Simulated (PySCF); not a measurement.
C₂H₆S, charge -1, doublet, at the geometry of the source list (a state made from the parent by changing its charge; the spin is typed, not shown lowest) (a gas-phase anion, which may not be bound at this level), with bond 7-3 at 2.4 times its length; CASSCF(7,8)/STO-3G (PySCF).

The PySCF input:
```python
from pyscf import gto, scf, mcscf
import numpy

mol = gto.Mole()
mol.atom = '''
    C     1.29300000    0.41710000    0.22150000
    S     0.02680000    0.52700000   -1.07460000
    C    -1.29150000   -0.40520000   -0.24540000
    H     1.53740000   -0.62620000    0.40090000
    H     2.16600000    0.94740000   -0.14280000
    H     0.92390000    0.88610000    1.12960000
    H    -0.47550000   -2.83544000    0.23220000
    H    -2.13930000   -0.42450000   -0.92220000
    H    -1.56480000    0.09620000    0.67950000
'''
mol.basis = 'sto-3g'
mol.charge = -1
mol.spin = 1
mol.verbose = 4
mol.build()

mf = scf.ROHF(mol)
mf.kernel()
mc = mcscf.CASSCF(mf, 8, 7)
mc.fix_spin_(ss=0.75)
mc.kernel()
occ = numpy.linalg.eigvalsh(mc.fcisolver.make_rdm1(mc.ci, mc.ncas, mc.nelecas))[::-1]
ss = mc.fcisolver.spin_square(mc.ci, mc.ncas, mc.nelecas)[0]
print('natural occupations', occ.round(4), ' <S^2>', round(ss, 4))
```

The log (banner, timings and long lists left out):

```
PySCF version 2.14.0

[INPUT] verbose = 4
[INPUT] num. atoms = 9
[INPUT] num. electrons = 35
[INPUT] charge = -1
[INPUT] spin (= nelec alpha-beta = 2S) = 1
[INPUT] symmetry False subgroup None
[INPUT] Mole.unit = angstrom
[INPUT] Symbol           X                Y                Z      unit          X                Y                Z       unit  Magmom
[...]
nuclear repulsion = 107.424948648118
number of shells = 17
number of NR pGTOs = 75
number of NR cGTOs = 25
basis = sto-3g
ecp = {}

******** <class 'pyscf.scf.rohf.ROHF'> ********
method = ROHF
initial guess = minao
damping factor = 0
level_shift factor = 0
DIIS = <class 'pyscf.scf.diis.CDIIS'>
diis_start_cycle = 1
diis_space = 8
diis_damp = 0
SCF conv_tol = 1e-09
SCF conv_tol_grad = None
SCF max_cycles = 50
direct_scf = True
direct_scf_tol = 1e-13
num. doubly occ = 17  num. singly occ = 1
Set gradient conv threshold to 3.16228e-05
init E= -470.945954203231
[...]
cycle= 1 E= -470.986023747893  delta_E= -0.0401  |g|= 0.255  |ddm|=  2.5
[...]
cycle= 2 E= -471.06458179423  delta_E= -0.0786  |g|= 0.118  |ddm|= 0.739
[...]
cycle= 3 E= -471.079884707374  delta_E= -0.0153  |g|= 0.055  |ddm|= 0.275
[...]
cycle= 4 E= -471.088772478062  delta_E= -0.00889  |g|= 0.0376  |ddm|= 0.34
[...]
cycle= 5 E= -471.07312338141  delta_E= 0.0156  |g|= 0.0506  |ddm|= 0.576
[...]
cycle= 6 E= -471.087495185218  delta_E= -0.0144  |g|= 0.0361  |ddm|= 0.666
[...]
cycle= 7 E= -471.088454033087  delta_E= -0.000959  |g|= 0.0187  |ddm|= 0.0533
[...]
cycle= 8 E= -471.089709588252  delta_E= -0.00126  |g|= 0.00473  |ddm|= 0.116
[...]
cycle= 9 E= -471.08966869609  delta_E= 4.09e-05  |g|= 0.00544  |ddm|= 0.0173
[...]
cycle= 10 E= -471.089743474597  delta_E= -7.48e-05  |g|= 0.00349  |ddm|= 0.0157
[...]
cycle= 11 E= -471.089781649252  delta_E= -3.82e-05  |g|= 0.00207  |ddm|= 0.0126
[...]
cycle= 12 E= -471.089799029364  delta_E= -1.74e-05  |g|= 0.000911  |ddm|= 0.0105
[...]
cycle= 13 E= -471.089803376059  delta_E= -4.35e-06  |g|= 0.000128  |ddm|= 0.00738
[...]
cycle= 14 E= -471.089803467347  delta_E= -9.13e-08  |g|= 1.65e-05  |ddm|= 0.00113
[...]
cycle= 15 E= -471.089803467961  delta_E= -6.13e-10  |g|= 8.75e-06  |ddm|= 0.000186
[...]
Extra cycle  E= -471.089803466894  delta_E= 1.07e-09  |g|= 2.67e-05  |ddm|= 0.000202
converged SCF energy = -471.089803466894

******** <class 'pyscf.mcscf.mc1step.CASSCF'> ********
CAS (4e+3e, 8o), ncore = 14, nvir = 3
max_cycle_macro = 50
max_cycle_micro = 4
conv_tol = 1e-07
conv_tol_grad = None
[...]
CASCI E = -471.101044329912  S^2 = 0.7500000
[...]
               |grad[o]|=0.00723  |grad[c]|=0.0168  |ddm|=0.00806  |maxRot[o]|=0.0014
macro iter  41 ( 21 JK    4 micro), CASSCF E = -471.140195833030  dE = -3.12597308e-06  S^2 = 0.7500000
               |grad[o]|=0.00724  |grad[c]|=0.0168  |ddm|=0.00791  |maxRot[o]|=0.00132
macro iter  42 ( 21 JK    4 micro), CASSCF E = -471.140198608655  dE = -2.77562498e-06  S^2 = 0.7500000
               |grad[o]|=0.00723  |grad[c]|=0.0167  |ddm|=0.00804  |maxRot[o]|=0.00124
macro iter  43 ( 21 JK    4 micro), CASSCF E = -471.140201207226  dE = -2.59857103e-06  S^2 = 0.7500000
               |grad[o]|=0.00724  |grad[c]|=0.0167  |ddm|=0.00802  |maxRot[o]|=0.00118
macro iter  44 ( 21 JK    4 micro), CASSCF E = -471.140203673904  dE = -2.46667804e-06  S^2 = 0.7500000
               |grad[o]|=0.00724  |grad[c]|=0.0167  |ddm|=0.00788  |maxRot[o]|=0.00111
macro iter  45 ( 21 JK    4 micro), CASSCF E = -471.140205802964  dE = -2.12905917e-06  S^2 = 0.7500000
               |grad[o]|=0.00723  |grad[c]|=0.0167  |ddm|=0.00804  |maxRot[o]|=0.00105
macro iter  46 ( 21 JK    4 micro), CASSCF E = -471.140207828112  dE = -2.02514855e-06  S^2 = 0.7500000
               |grad[o]|=0.00724  |grad[c]|=0.0167  |ddm|=0.00802  |maxRot[o]|=0.000997
macro iter  47 ( 21 JK    4 micro), CASSCF E = -471.140209774146  dE = -1.94603388e-06  S^2 = 0.7500000
               |grad[o]|=0.00724  |grad[c]|=0.0167  |ddm|=0.00794  |maxRot[o]|=0.000944
macro iter  48 ( 21 JK    4 micro), CASSCF E = -471.140211538482  dE = -1.76433599e-06  S^2 = 0.7500000
               |grad[o]|=0.00724  |grad[c]|=0.0166  |ddm|=0.00789  |maxRot[o]|=0.000895
macro iter  49 ( 21 JK    4 micro), CASSCF E = -471.140213088082  dE = -1.54959997e-06  S^2 = 0.7500000
               |grad[o]|=0.00724  |grad[c]|=0.0166  |ddm|=0.00805  |maxRot[o]|=0.000842
macro iter  50 ( 21 JK    4 micro), CASSCF E = -471.140214553356  dE = -1.46527458e-06  S^2 = 0.7500000
               |grad[o]|=0.00724  |grad[c]|=0.0166  |ddm|=0.00804  |maxRot[o]|=0.000805
1-step CASSCF not converged,  50 macro (1041 JK 199 micro) steps
CASSCF canonicalization
Density matrix diagonal elements [1.97632072 1.96997995 1.97580579 1.00109859 0.03194268 0.02527106
 0.00816888 0.01141233]
CASSCF energy = -471.140214553356
CASCI E = -471.140214553356  E(CI) = -7.51581279118045  S^2 = 0.7500000
natural occupations [1.9816e+00 1.9741e+00 1.9680e+00 1.0002e+00 3.1900e-02 2.6200e-02
 1.7300e-02 6.0000e-04]  <S^2> 0.75
```

Convergence was not reached.
